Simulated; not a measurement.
KSe3: from a trial structure to a relaxed crystal

Level of theory: DFT PBE, scalar-relativistic, plane waves, PAW.

KSe3 was placed on the Cu3Au (L1_2) structure type (Pm-3m, No. 221), with K in place of Au, Se in place of Cu, at a guessed volume.

The final relaxation ran on this input, with the default PAW datasets:

```yaml
crystal:
  lattice:
    - [4.5810037987, 0.0, 0.0]
    - [0.0, 4.5810037987, 0.0]
    - [0.0, 0.0, 4.5810037987]
  atoms:
    - { symbol: K, position: [0.0, 0.0, 0.0] }
    - { symbol: Se, position: [0.0, 0.5, 0.5] }
    - { symbol: Se, position: [0.5, 0.0, 0.5] }
    - { symbol: Se, position: [0.5, 0.5, 0.0] }
basis:
  ecutwfc: 420
kpoints:
  mp_grid: { grid: [10, 10, 10] }
hamiltonian:
  xc: pbe
scf:
  occupations: { method: gaussian, width: 0.1 }
output:
  forces: true
  stress: true
  eigenvalues: true
relax:
  adjacent_minimum: "off"
  f_tol: 0.01
  max_steps: 80
  cell: { stress_tol: 0.05 }
```

Launched as:

```bash
dft run input.yaml --threads 1 --pin off --max-ram 2560MiB --backend cpu --events-out ev --progress --plain --runs-dir out
```

Time: 30 s on 1 thread of Arm Neoverse V2, with other jobs on the host, peak memory 0.43 GiB.

The program printed at the end:

```
SCF converged after 6 iterations
Free energy (F): -17945.174625 eV
Harris-Foulkes:  -17945.174625 eV  (|F-HF|=0.00e0)
Internal energy: -17945.162760 eV  (E = F + TS)
E sigma→0 (E₀):  -17945.168692 eV
Entropy (-TS):   -0.011864 eV (-2.966 meV/atom)
Fermi energy:    8.171943 eV
--- Per-component energies (eV) ---
  E_band       = -1208.911922
  E_kinetic    = 605.066492
  E_local      = -7389.983597  (includes V_loc(G=0)·N_el)
  E_nonlocal   = -1771.121708
  E_hartree    = 3590.061605
  E_xc         = -445.515240
  E_vxc        = -456.445201  (∫ρ·V_xc dr)
  E_paw        = -6517.820505  (= ΣΔE_a)
  E_vpaw       = 623.450756  (= ΣTr[D̂ρ^β])
  E_aug_tail   = -0.001824  (compensation charges beyond the density's cutoff)
  E_ewald      = -6015.847984
  E_smearing   = -0.011864  (= −TS)
  E_closure    =  0.000000  (closes the sum)
  Σ components = -17945.174625   (vs F -17945.174625, Δ=0.00e0)
--- Forces (eV/Å), atoms counted from 1 ---
  atom   1  K      0.00000000     0.00000000     0.00000000
  atom   2  Se     0.00000000     0.00000000     0.00000000
  atom   3  Se     0.00000000     0.00000000     0.00000000
  atom   4  Se     0.00000000     0.00000000     0.00000000
  max |Σ_I F_I| component: 5.26e-31 eV/Å
--- Stress (GPa, compression-positive) ---
        0.009875       0.000000       0.000000
        0.000000       0.009875       0.000000
        0.000000       0.000000       0.009875
  P = ⅓ Tr σ = 0.0099 GPa (0.099 kbar)
--- Relaxed structure (2 steps of the walk, 2 accepted, 1 SCFs on fresh bases) ---
  F+E_penalty+E_count = -17945.17462453 eV   max|allowed force component| = 6.574e-31 eV/Å   (the final SCF, on the basis selected at the relaxed cell)
  cell:  # Å, volume = 94.5791 Å³
    - [4.556154, 0.000000, 0.000000]
    - [0.000000, 4.556154, 0.0]
    - [0.000000, 0.0, 4.556154]
  atoms:
    - { symbol: K, position: [0.0, 0.000000, 0.000000] }
    - { symbol: Se, position: [0.000000, 0.5, 0.5] }
    - { symbol: Se, position: [0.5, 0.000000, 0.5] }
    - { symbol: Se, position: [0.5, 0.5, 0.000000] }
```

Total energies depend on the potentials used, so only differences within one code and one set of settings carry meaning.

The result has space group Pm-3m (No. 221). K has 12 Se at 3.22 Å; Se has 4 K at 3.22 Å and 8 Se at 3.22 Å.

Against the elements it lies at -0.04 eV/atom. The zero of energy is the elements' standard structures at the same level; no fitted shifts are applied.

The k mesh leaves about 4 meV/atom of noise in metals.

A structure relaxed within its symmetry needn't be a true minimum.